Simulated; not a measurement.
Elastic constant C66 (GPa) of solids drawn from the class of elemental solids other than molecular ones, at two levels: PBE (plane waves, PAW), and PBEsol (plane waves, PAW).

| solid | PBE | PBEsol | shift (%) |
|---|---|---|---|
| hcp Zr | 39.2 | 39.1 | -0.3 |
| hcp Lu | 31.2 | 35.0 | +12.2 |
| hcp Zn | 69.0 | 83.2 | +21 |
| hcp Tl | 2.44 | 3.08 | +26 |
| hcp Co | 91.3 | 113 | +24 |
| hcp Ru | 193 | 212 | +9.8 |
| hcp Cd | 22.8 | 40.0 | +75 |
| hcp Hf | 55.4 | 58.4 | +5.4 |

The shifts run from -0.3 % to +75 %, with a median of +16.4 %.

Over all 8 rows PBEsol is the larger in 7.

The program's runs of these crystals have no spin polarisation, but for hcp Co.

Density-functional runs with spin start from parallel moments for hcp Co.

Spin–orbit coupling is left out, also for the solids with elements from indium on (hcp Lu, hcp Tl, hcp Hf); its size isn't shown.

Each level is taken at its own relaxed cell. The program's density-functional and Hartree–Fock values are scalar-relativistic unless marked +SOC, with PAW data made under PBE.
